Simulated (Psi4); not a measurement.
**M06-L/6-31G(d) (spherical functions) run of C6H8 (SMILES CC=C=C=CC)**

Aim: the vertical ionisation energy of C6H8 at M06-L/6-31G* (spherical functions), from 2 runs. 

The calculation is run with Psi4 1.11.

1 further run of the same task is left out (set aside as unsound or not needed).

## (1) Starting point

C6H8: 14 atoms, total charge 0, spin state singlet. As SMILES, `CC=C=C=CC`. The shape is that of a PBE0-D4/def2-TZVP optimisation.

Bond lengths: C1–C2 1.493 Å, C2–C3 1.314 Å, C3–C4 1.264 Å, C4–C5 1.314 Å, C5–C6 1.493 Å, C1–H7 1.095 Å, C1–H8 1.090 Å, C1–H9 1.095 Å, C2–H10 1.089 Å, C5–H11 1.089 Å, C6–H12 1.095 Å, C6–H13 1.095 Å, C6–H14 1.090 Å. Some angles: C1–C2–C3 124.7°, C2–C3–C4 179.8°, C3–C4–C5 179.8°, C4–C5–C6 124.7°, C1–C2–H10 117.1°, C3–C2–H10 118.2°, C2–C1–H7 110.7°, C2–C1–H8 111.4°, C2–C1–H9 110.7°, C4–C5–H11 118.2°.

## (2) Energy and gradient at M06-L/6-31G(d) (spherical functions)

The input, input.json:

```json
{
 "schema_name": "qcschema_input",
 "schema_version": 1,
 "molecule": {
  "schema_name": "qcschema_molecule",
  "schema_version": 2,
  "symbols": ["C", "C", "C", "C", "C", "C", "H", "H", "H", "H", "H", "H", "H", "H"],
  "geometry": [5.2005074, 1.22210478, 0.56489583, 3.62778283, -1.08613899, 0.96228634, 1.18073868, -1.21605766, 0.56570841, -1.17389787, -1.33467577, 0.18232078, -3.62101761, -1.45149864, -0.21790432, -5.20562856, 0.69787586, -1.1281665, 6.69528076, 0.8597309, -0.81906399, 4.05909392, 2.80161347, -0.10062792, 6.13781156, 1.78067003, 2.32287025, 4.59594622, -2.77500612, 1.62930297, -4.57995913, -3.23770556, 0.13481306, -6.6998728, 1.13396796, 0.23494965, -6.14404765, 0.21327449, -2.90736254, -4.07271885, 2.39186415, -1.42404092],
  "molecular_charge": 0,
  "molecular_multiplicity": 1,
  "fix_symmetry": "c1"
 },
 "driver": "gradient",
 "model": {
  "method": "m06-l",
  "basis": "6-31G*"
 },
 "keywords": {
  "puream": true,
  "e_convergence": 1e-09,
  "d_convergence": 1e-08,
  "scf_type": "pk",
  "dft_radial_points": 99,
  "dft_spherical_points": 590
 }
}
```

Launch:

```sh
$ psi4 --qcschema input.json -n 1 --memory 2200MB
```

stdout:

```text
[...]
  Running in c1 symmetry.
[...]
  Nuclear repulsion =  191.198299645233533
[...]
  Multiplicity = 1
[...]
  Nalpha       = 22
  Nbeta        = 22
[...]
    Number of basis functions: 100
[...]
   @RKS iter   1:  -232.91591495220567   -3.56381e-01   8.27206e-03 DIIS/ADIIS
[...]
   @RKS iter  12:  -233.32455856270158   -4.14957e-12   4.65430e-09 DIIS
[...]
    Orbital Energies [Eh]
    ---------------------
    Doubly Occupied:
       1A    -10.068868     2A    -10.068864     3A    -10.055314
       4A    -10.055312     5A    -10.054689     6A    -10.053537
       7A     -0.769416     8A     -0.744365     9A     -0.680065
      10A     -0.623462    11A     -0.566187    12A     -0.456158
      13A     -0.437011    14A     -0.384757    15A     -0.382939
      16A     -0.381969    17A     -0.379593    18A     -0.340254
      19A     -0.338489    20A     -0.292543    21A     -0.218635
      22A     -0.193552
[...]
  @RKS Final Energy:  -233.32455856270158
   => Energetics <=
    Nuclear Repulsion Energy =            191.1982996452335328
    One-Electron Energy =                -690.7140963933056810
    Two-Electron Energy =                 301.6928629516091860
    DFT Exchange-Correlation Energy =     -35.5016247662386206
    Empirical Dispersion Energy =           0.0000000000000000
    VV10 Nonlocal Energy =                  0.0000000000000000
    Total Energy =                       -233.3245585627015828
[...]
 Multipole Moments:
 ------------------------------------------------------------------------------------
     Multipole            Electronic (a.u.)      Nuclear  (a.u.)        Total (a.u.)
 ------------------------------------------------------------------------------------
 L = 1.  Multiply by 2.5417464519 to convert [e a0] to [Debye]
 Dipole X            :          0.0084422           -0.0088241           -0.0003818
 Dipole Y            :         -3.1570165            3.2982051            0.1411886
 Dipole Z            :          0.9258705           -0.9672151           -0.0413446
 Magnitude           :                                                    0.1471181
[...]
  -Total Gradient:
     Atom            X                  Y                   Z
    ------   -----------------  -----------------  -----------------
       1        0.001040388876     0.003841797141    -0.000945728775
       2       -0.006363918772    -0.002357138079    -0.000438865280
       3        0.003344507258     0.000377654319     0.000482261245
       4       -0.003339332874     0.000042623756    -0.000604994300
       5        0.006370195763    -0.001714465194     0.001633840232
       6       -0.001065352269     0.003736223508    -0.001278204127
       7       -0.002143115735    -0.000478454320     0.001401292841
       8        0.000984446558    -0.002273541461     0.000840393863
       9       -0.001619884750    -0.001337955108    -0.001536708047
      10       -0.002362630847     0.001906626728    -0.000971746590
      11        0.002353331889     0.002141630779    -0.000216128528
      12        0.002147296342    -0.001149163183    -0.000923263235
[...]
```

Wall time 1.8 min (1 thread of Intel Xeon Platinum 8259CL at 2.50GHz (Skylake/Cascade Lake), shared host); peak memory 1.2 GiB.

## (3) The doublet cation, same level

The input, calc.inp:

```
memory 2200 mb

molecule geom {
  1 2
  C      2.751990     0.646710     0.298930
  C      1.919740    -0.574760     0.509220
  C      0.624820    -0.643510     0.299360
  C     -0.621200    -0.706280     0.096480
  C     -1.916160    -0.768100    -0.115310
  C     -2.754700     0.369300    -0.597000
  H      3.542990     0.454950    -0.433430
  H      2.147980     1.482550    -0.053250
  H      3.247990     0.942290     1.229210
  H      2.432070    -1.468470     0.862190
  H     -2.423610    -1.713320     0.071340
  H     -3.545420     0.600070     0.124330
  H     -3.251290     0.112860    -1.538510
  H     -2.155190     1.265720    -0.753570
  symmetry c1
  no_reorient
  no_com
}

set globals {
  reference uks
  puream true
  e_convergence 1e-09
  d_convergence 1e-08
  scf_type pk
  dft_radial_points 99
  dft_spherical_points 590
  maxiter 100
}

gradient("m06-l/6-31G*")
```

Launch:

```sh
$ psi4 calc.inp calc.out -n 1
```

calc.out, cut to the lines that bear on the results:

```text
[...]
  Running in c1 symmetry.
[...]
  Nuclear repulsion =  191.198299632381037
[...]
  Multiplicity = 2
[...]
  Nalpha       = 22
  Nbeta        = 21
[...]
    Number of basis functions: 100
[...]
   @UKS iter   1:  -232.76749022872312   -2.07957e-01   6.85811e-03 DIIS/ADIIS
[...]
   @UKS iter  14:  -233.03142379562934   -5.11591e-13   9.27768e-09 DIIS
[...]
   @S^2 Observed:                7.609270289E-01
[...]
  @UKS Final Energy:  -233.03142379562934
   => Energetics <=
    Nuclear Repulsion Energy =            191.1982996323810369
    One-Electron Energy =                -681.3472578078981314
    Two-Electron Energy =                 292.2983768739551351
    DFT Exchange-Correlation Energy =     -35.1808424940673632
    Empirical Dispersion Energy =           0.0000000000000000
    VV10 Nonlocal Energy =                  0.0000000000000000
    Total Energy =                       -233.0314237956293368
[...]
 Multipole Moments:
[...]
  -Total Gradient:
     Atom            X                  Y                   Z
    ------   -----------------  -----------------  -----------------
       1        0.016355080477     0.005076896796     0.001422307496
       2       -0.058412619722    -0.015071175768    -0.005956145269
       3        0.080925097306     0.003802620817     0.013257940454
       4       -0.080918328322    -0.004353180848    -0.013092318540
       5        0.058474238040    -0.009180054852     0.013062279960
       6       -0.016385041120     0.003425656660    -0.003900696816
       7       -0.003712452818     0.003178125861    -0.000229129947
       8        0.000359080441    -0.001750826506     0.000577362202
       9       -0.003275899047     0.002470511423    -0.002665929733
      10       -0.002227084912     0.003848819125    -0.001531768700
      11        0.002207465553     0.004078004483    -0.000793467155
      12        0.003696437020     0.002814848206    -0.001533005090
[...]
```

It took 2.7 min on 1 thread of Intel Xeon Platinum 8259CL at 2.50GHz (Skylake/Cascade Lake), shared host; peak memory 1.2 GiB.

## (4) Outcome

Level: M06-L/6-31G* (spherical functions).

```
                                          quantity          value
                        singlet C6H8: total energy  -233.32456 Eh
                       singlet C6H8: dipole moment         0.37 D
                         singlet C6H8: HOMO energy       -5.27 eV
                         singlet C6H8: LUMO energy       -1.47 eV
                       singlet C6H8: HOMO–LUMO gap        3.79 eV
            singlet C6H8: largest force on an atom     0.350 eV/Å
                      doublet cation: total energy  -233.03142 Eh
doublet cation: HOMO energy (highest over α and β)      -11.86 eV
 doublet cation: LUMO energy (lowest over α and β)      -10.62 eV
                              doublet cation: ⟨S²⟩          0.761
          doublet cation: largest force on an atom     4.221 eV/Å
vertical ionisation energy (to the doublet cation)       7.977 eV
```

What this shows: Removing an electron at fixed nuclei costs 7.98 eV (770 kJ/mol). The largest force (singlet C6H8) is 0.35 eV/Å: the shape isn't a stationary point for this species at this level. The negative HOMO energy of the first species, 5.27 eV, lies 2.71 eV below that difference.
